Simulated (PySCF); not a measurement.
Isomers of C3H5NO.

All values: CAM-B3LYP/def2-SVPD (PySCF) at PBE0-D3(BJ)/def2-SVP geometries, gas phase, one conformer each. Core orbitals are frozen in the response; Δα² is half the sum of the squared differences of the principal polarisabilities.

(1) Rank by polarisability anisotropy Δα, highest first.
A. `[CH2:1]=[CH:2][C:3]([NH2:4])=[O:5]` with C1–C2–C3–N4 180° (acrylamide)
B. `[CH2:1]=[CH:2][NH:3][CH:4]=[O:5]` with C1–C2–N3–C4 -179°, C2–N3–C4–O5 0° (N-vinylformamide)
C. 2-oxazoline, `C1OCCN=1`

(2) Rank by mean static polarisability, lowest first.
A. `[CH3:1][C@H:2]([OH:3])[C:4]#[N:5]` with C1–C2–O3–H -61°
B. `[CH2:1]=[CH:2][C:3]([NH2:4])=[O:5]` with C1–C2–C3–N4 180°
C. `[CH2:1]=[CH:2][NH:3][CH:4]=[O:5]` with C1–C2–N3–C4 -179°, C2–N3–C4–O5 0°

(3) Rank by HOMO energy, highest first.
A. `[CH3:1][C@H:2]([OH:3])[C:4]#[N:5]` with C1–C2–O3–H -61° (lactonitrile)
B. `[CH2:1]=[CH:2][NH:3][CH:4]=[O:5]` with C1–C2–N3–C4 -179°, C2–N3–C4–O5 0°
C. `[CH2:1]=[CH:2][C:3]([NH2:4])=[O:5]` with C1–C2–C3–N4 180°
D. 2-oxazoline, `C1=NCCO1`

Answers

(1) B (5.94 Å³), A (4.41 Å³), C (2.04 Å³).

(2) A (6.71 Å³), B (7.39 Å³), C (7.86 Å³).

(3) B (-8.24 eV), D (-8.70 eV), C (-9.05 eV), A (-10.59 eV).

All values together:

```csv
SMILES,μ (D),HOMO (eV),LUMO (eV),α (Å³),Δα (Å³),ΔSCF removal energy (eV)
C1=NCCO1,1.79,-8.70,1.28,6.49,2.04,9.72
C[C@H](O)C#N,3.47,-10.59,0.65,6.71,2.12,11.67
C=CC(N)=O,3.72,-9.05,-0.05,7.39,4.41,9.93
C=CNC=O,3.56,-8.24,0.47,7.86,5.94,9.13
```

Conformers: `[CH3:1][C@H:2]([OH:3])[C:4]#[N:5]` with C1–C2–O3–H -61°; `[CH2:1]=[CH:2][C:3]([NH2:4])=[O:5]` with C1–C2–C3–N4 180°; `[CH2:1]=[CH:2][NH:3][CH:4]=[O:5]` with C1–C2–N3–C4 -179°, C2–N3–C4–O5 0°.

Run times: 4 timed runs behind this (TDDFT CAM-B3LYP/def2-SVPD; inputs of 10 atoms) took 24 s to 1.8 min of wall time each, on one thread of Arm Neoverse V1 or Arm Neoverse V2. The hosts were shared, so the times are rough.
